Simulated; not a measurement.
**Chalcopyrite CuGaS2: smallest direct gap on the k points sampled by level of theory**

No measured gap is given here.

```json
[
 {"level (code)": "LDA+SOC", "value (eV)": "0.61", "cell (Å³/atom)": "18.75"},
 {"level (code)": "PBE+SOC", "value (eV)": "0.73", "cell (Å³/atom)": "18.75"},
 {"level (code)": "PBEsol+SOC", "value (eV)": "0.66", "cell (Å³/atom)": "18.75"},
 {"level (code)": "revPBE", "value (eV)": "0.60", "cell (Å³/atom)": "19.67"},
 {"level (code)": "PBE-D3(BJ)", "value (eV)": "0.84", "cell (Å³/atom)": "18.46"},
 {"level (code)": "r²SCAN+SOC", "value (eV)": "1.12", "cell (Å³/atom)": "18.75"},
 {"level (code)": "HSE06", "value (eV)": "2.15", "cell (Å³/atom)": "18.95"}
]
```

Computed values are for a static lattice. Levels without +SOC have no spin–orbit coupling; where heavier elements are present it shifts gaps, mostly down, and can invert bands.  Values are at the measured cell (atoms relaxed with PBEsol); revPBE at the level's own equilibrium cell; PBE-D3(BJ) at the level's own equilibrium cell; HSE06 at the level's own equilibrium cell. Cutoffs and k meshes differ between the levels. The program's density-functional and Hartree–Fock values are scalar-relativistic unless marked +SOC, with PAW data made under PBE.

The program is a code for electronic structure.
